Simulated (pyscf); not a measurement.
# Four-centre exchange: H₂N–NH₂ (SMILES NN) + H₃Si–SiH₃ (SMILES [SiH3][SiH3]) → H₂N–SiH₃ (SMILES N[SiH3]) + H₂N–SiH₃ (SMILES N[SiH3])

Gas phase, singlet surface, charge 0. Bonds broken: N1–N2, Si7–Si8. Bonds formed: N1–Si7, N2–Si8. Structures and frequencies: ωB97X-D3(BJ)/def2-SVP in PySCF.

Transition state (Å):

```xyz
14

N     -1.4247    -0.5171     0.9194
N     -1.5846     0.4974    -0.7524
H     -1.1764    -1.3977     0.4608
H     -2.4426    -0.4960     1.0131
H     -2.1887     0.3270    -1.5833
H     -1.9920     1.2927    -0.2539
Si     0.1976     0.7512     1.5465
Si     0.2589     0.8220    -1.0700
H      1.3711     1.7151     1.7209
H      0.7401    -0.5345     2.0843
H     -0.8639     1.4310     2.3619
H      0.8680    -0.5401    -1.0987
H      1.2810     1.9193    -0.9505
H     -0.1419     1.0932    -2.5196
```

One imaginary mode, 918i cm⁻¹; descent along it reached the two sides named, in the forms told below.

```
bond     change  reactant side (Å)  saddle  product side
-------  ------  -----------------  ------  ------------
N1–N2    breaks              1.411   1.962           3.1
Si7–Si8  breaks              2.331     2.6           4.1
N1–Si7    forms                3.6   2.153         1.750
N2–Si8    forms                3.0   1.899         1.731
```

Electronic energies relative to the separated reactants (kcal/mol):

```tsv
level	barrier	reaction energy	reverse barrier
ωB97X-D3(BJ)/def2-TZVP	76.1	-57.7	133.8
PBE/def2-TZVP	54.2	-54.1	108.3
r²SCAN/def2-TZVP	58.2	-60.5	118.7
B3LYP-D3(BJ)/def2-TZVP	64.4	-60.1	124.5
PBE0-D3(BJ)/def2-TZVP	66.0	-56.4	122.3
M06-2X/def2-TZVP	72.6	-64.2	136.9
ωB97M-D3(BJ)/def2-TZVP	71.3	-62.3	133.6
HF/def2-TZVP	116.1	-65.8	181.9
```

With ωB97M-D3(BJ)/def2-TZVP energies and thermal terms (ideal gas, 1 atm, RRHO with modes under 100 cm⁻¹ raised to 100, one conformer, R ln 2 for chiral ones without a mode under 150 cm⁻¹), in kcal/mol:

| T (K) | ΔH‡ | ΔG‡ | ΔH | ΔG |
|---|---|---|---|---|
| 298 | 70.1 | 81.8 | -63.4 | -64.8 |
| 600 | 70.7 | 93.4 | -63.1 | -66.2 |
| 900 | 71.5 | 104.5 | -62.8 | -67.9 |
| 1200 | 72.3 | 115.4 | -62.6 | -69.6 |

On the reactant side the descent ends in a complex (not fully relaxed), 5.7 kcal/mol under the separated species and 81.8 kcal/mol under the saddle at ωB97X-D3(BJ)/def2-TZVP. On the product side the descent ends in a complex (not fully relaxed), 4.4 kcal/mol under the separated species and 138.2 kcal/mol under the saddle at ωB97X-D3(BJ)/def2-TZVP. From the product side, H₂N–SiH₂• + H• lies, by one bond made or cut, 38.0 kcal/mol under this saddle at ωB97M-D3(BJ)/def2-TZVP. The same reactants have a lower exit, to H₂N–NH–SiH₃ + SiH₄ (barrier +34.3 kcal/mol at ωB97M-D3(BJ)/def2-TZVP, against +71.3 kcal/mol here). This is the saddle that the search found; another between the same sides may lie lower. The closed-shell reference of the saddle is unstable to symmetry breaking, while those of the reactants and the product are stable. A broken-symmetry state can thus lie lower at the saddle, and the barriers above may be too high.
